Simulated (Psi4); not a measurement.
# UMP2/cc-pCVTZ (density fitting, density fitting for correlation, sweep point 3) run of AlNH2F (SMILES [NH2][Al][F])

Aim: the vertical doublet–quartet gap of AlNH2F at UMP2/cc-pCVTZ (density fitting, density fitting for correlation, sweep point 3), from 2 runs. 

The calculation is run with Psi4 1.11.

**1. The molecule**

The species is AlNH2F (5 atoms), meant as a doublet with charge 0. As SMILES, `[NH2][Al][F]`. The shape is that of a PBE0-D4/def2-TZVP optimisation. This is one conformer, not always the lowest.

Bond lengths: N1–Al2 1.765 Å, Al2–F3 1.658 Å, N1–H4 1.007 Å, N1–H5 1.009 Å. Angles: N1–Al2–F3 117.4°, Al2–N1–H4 124.8°, Al2–N1–H5 124.2°, H4–N1–H5 111.0°.

**2. A single-point energy at UMP2/cc-pCVTZ (density fitting, density fitting for correlation, sweep point 3)**

File input.dat:

```
memory 1600 mb

molecule m {
  0 2
  N     -0.384700     0.499000    -0.263800
  Al     0.632000    -0.282800     0.949500
  F      1.228700    -1.786800     0.590000
  H     -0.804300     1.408300    -0.162700
  H     -0.621700     0.088600    -1.154400
  units angstrom
  symmetry c1
}

set globals {
  basis cc-pCVTZ
  reference uhf
  puream true
  scf_type df
  num_frozen_docc 0
  maxiter 150
}

energy("mp2")
print_variables()
```

Launch:

```sh
$ psi4 -n 1 input.dat output.dat
```

output.dat:

```text
[...]
  Running in c1 symmetry.
[...]
  Nuclear repulsion =   91.986394529846010
[...]
  Multiplicity = 2
[...]
  Nalpha       = 16
  Nbeta        = 15
[...]
    Number of basis functions: 173
[...]
   @DF-UHF iter   1:  -396.96089432613439   -9.67481e-01   3.73706e-03 ADIIS/DIIS
[...]
   @DF-UHF iter  14:  -397.13244527137670   -1.17666e-11   4.89184e-09 DIIS
[...]
   @S^2 Observed:                7.521720019E-01
[...]
    Orbital Energies [Eh]
    ---------------------
    Alpha Occupied:
       1A    -58.493311     2A    -26.240107     3A    -15.531524
       4A     -4.906501     5A     -3.222295     6A     -3.218320
       7A     -3.217618     8A     -1.529416     9A     -1.116889
      10A     -0.674677    11A     -0.649569    12A     -0.615426
      13A     -0.609766    14A     -0.582424    15A     -0.408461
      16A     -0.327975
    Alpha Virtual:
      17A      0.065145    18A      0.117363    19A      0.124438
      20A      0.189436    21A      0.202021    22A      0.223435
      23A      0.275384    24A      0.297202    25A      0.316563
[...]
  @DF-UHF Final Energy:  -397.13244527137670
   => Energetics <=
    Nuclear Repulsion Energy =             91.9863945298460095
    One-Electron Energy =                -735.9806973043225753
    Two-Electron Energy =                 246.8618575030998272
    Total Energy =                       -397.1324452713766959
  UHF NO Occupations:
  HONO-2 :   14  A 1.9995498
  HONO-1 :   15  A 1.9994976
[...]
 Multipole Moments:
 ------------------------------------------------------------------------------------
     Multipole            Electronic (a.u.)      Nuclear  (a.u.)        Total (a.u.)
 ------------------------------------------------------------------------------------
 L = 1.  Multiply by 2.5417464519 to convert [e a0] to [Debye]
 Dipole X            :          2.6485058           -3.0816253           -0.4331195
 Dipole Y            :         -2.5661473            3.3503810            0.7842338
 Dipole Z            :          2.6175729           -2.6717854           -0.0542126
 Magnitude           :                                                    0.8975266
[...]
```

Run time: 3.6 s. Hardware: 1 thread of Intel Xeon Gold 6455B (Sapphire Rapids), shared host; peak memory 0.41 GiB.

**3. The quartet, same level**

Changes to input.dat since step 2:

```diff
@@ -2,4 +2,4 @@
 
-molecule m {
-  0 2
+molecule {
+  0 4
   N     -0.384700     0.499000    -0.263800
@@ -13,3 +13,3 @@
 
-set globals {
+set {
   basis cc-pCVTZ
@@ -22,3 +22,2 @@
 
-energy("mp2")
-print_variables()
+E, wfn = energy('mp2', return_wfn=True)
```

Launch:

```sh
$ psi4 -n 1 input.dat output.dat
```

output.dat:

```text
[...]
  Running in c1 symmetry.
[...]
  Nuclear repulsion =   91.986394529846010
[...]
  Multiplicity = 4
[...]
  Nalpha       = 17
  Nbeta        = 14
[...]
    Number of basis functions: 173
[...]
   @DF-UHF iter   1:  -396.87243217310612   -8.79019e-01   2.80184e-03 ADIIS/DIIS
[...]
   @DF-UHF iter  13:  -396.97808299256081   -1.17666e-11   3.94956e-09 DIIS
[...]
   @S^2 Observed:                3.760034271E+00
[...]
    Orbital Energies [Eh]
    ---------------------
    Alpha Occupied:
       1A    -58.469037     2A    -26.213296     3A    -15.726042
       4A     -4.885557     5A     -3.202179     6A     -3.199999
       7A     -3.197430     8A     -1.505976     9A     -1.331182
      10A     -0.814230    11A     -0.756056    12A     -0.686028
      13A     -0.638150    14A     -0.596568    15A     -0.585581
      16A     -0.333806    17A     -0.180949
    Alpha Virtual:
      18A      0.069064    19A      0.112140    20A      0.141192
      21A      0.154875    22A      0.225549    23A      0.257683
      24A      0.278220    25A      0.303270    26A      0.318383
[...]
  @DF-UHF Final Energy:  -396.97808299256081
   => Energetics <=
    Nuclear Repulsion Energy =             91.9863945298460095
    One-Electron Energy =                -734.8592475560013781
    Two-Electron Energy =                 245.8947700335945115
    Total Energy =                       -396.9780829925608145
  UHF NO Occupations:
  HONO-2 :   15  A 1.0000000
  HONO-1 :   16  A 1.0000000
[...]
 Multipole Moments:
 ------------------------------------------------------------------------------------
     Multipole            Electronic (a.u.)      Nuclear  (a.u.)        Total (a.u.)
 ------------------------------------------------------------------------------------
 L = 1.  Multiply by 2.5417464519 to convert [e a0] to [Debye]
 Dipole X            :          1.4003080           -3.0816253           -1.6813173
 Dipole Y            :         -1.8553721            3.3503810            1.4950090
 Dipole Z            :          0.8727303           -2.6717854           -1.7990551
 Magnitude           :                                                    2.8807081
[...]
```

It took 3.6 s on 1 thread of Intel Xeon Gold 6455B (Sapphire Rapids), shared host; peak memory 0.41 GiB.

**4. Outcome**

Level: UMP2/cc-pCVTZ (density fitting, density fitting for correlation, sweep point 3).

| quantity | value |
| --- | --- |
| doublet: total energy | -398.08366 Eh |
| doublet: HOMO energy (Hartree–Fock orbitals) (highest over α and β) | -8.92 eV |
| doublet: LUMO energy (Hartree–Fock orbitals) (lowest over α and β) | 0.85 eV |
| doublet: correlation energy | -951.2 mEh |
| doublet: ⟨S²⟩ of the reference determinant | 0.752 |
| quartet: total energy | -397.87524 Eh |
| quartet: HOMO energy (Hartree–Fock orbitals) (highest over α and β) | -4.92 eV |
| quartet: LUMO energy (Hartree–Fock orbitals) (lowest over α and β) | -0.76 eV |
| quartet: correlation energy | -897.2 mEh |
| quartet: ⟨S²⟩ of the reference determinant | 3.760 |
| vertical energy of the quartet above the doublet | 5.671 eV |

What this shows: At this shape the quartet lies 5.67 eV (131 kcal/mol) above the doublet.
